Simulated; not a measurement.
Species: CoH18N6 (charge +3), charge 3, multiplicity 1, gas phase. Level: PBE-D3(BJ)/def2-TZVP // PBE-D3(BJ)/def2-SVP. The multiplicity was assumed; other spin states weren't computed. 1 Ha = 27.2114 eV.

Relaxed geometry of the parent:
```xyz
25

Co    -0.0001    -0.0007    -0.0006
N      2.0326    -0.0054    -0.0470
H      2.4943    -0.2536     0.8486
H      2.4289    -0.6826    -0.7262
H      2.4679     0.8987    -0.3113
N     -2.0323    -0.0590    -0.0171
H     -2.4977     0.8331    -0.2705
H     -2.4206    -0.7423    -0.6946
H     -2.4713    -0.3234     0.8852
N     -0.0101     2.0325     0.0275
H      0.1145     2.4873    -0.8969
H     -0.8803     2.4573     0.4003
H      0.7370     2.4486     0.6155
N      0.0386    -2.0338     0.0386
H      0.1512    -2.4970    -0.8831
H      0.8119    -2.4277     0.6078
H     -0.8141    -2.4732     0.4345
N     -0.0021     0.0317     2.0326
H     -0.1230    -0.8926     2.4887
H      0.8631     0.4115     2.4615
H     -0.7555     0.6155     2.4430
N     -0.0268     0.0342    -2.0340
H     -0.8040     0.5938    -2.4338
H      0.8241     0.4389    -2.4687
H     -0.1258    -0.8895    -2.4961
```

| state (all at the geometry of the parent) | total energy (Ha) |
|---|---|
| parent, N electrons | -1720.73520 |
| N − 1 electrons | -1719.91799 |
| N + 1 electrons | -1721.22871 |

The Kohn–Sham HOMO–LUMO gap of the parent is 2.53 eV, and the atom farthest from the centroid lies 2.7 Å from it.

Task: Work out the vertical ionisation energy, the vertical electron affinity and the fundamental gap. Read what the fundamental gap exceeds the Kohn–Sham gap by as a charging energy e²/C, and give C and the radius of a conducting sphere of that capacitance.

Result: IE = E(N − 1) − E(N) = 0.81721 Ha = 22.24 eV. EA = E(N) − E(N + 1) = 0.49351 Ha = 13.43 eV. Both are measured against an electron at rest far away. Fundamental gap IE − EA = 8.81 eV. Charging energy U = 8.81 − 2.53 = 6.28 eV. C = e²/U = 0.1602 aF·eV / 6.28 eV = 0.026 aF. A sphere has C = 4πε₀R, so R = 14.40 eV·Å / U = 2.3 Å, against 2.7 Å to the farthest nucleus. The reading is a model: it holds as far as a semilocal functional adds the electron as a classical charge, and a dielectric around the species lowers U.
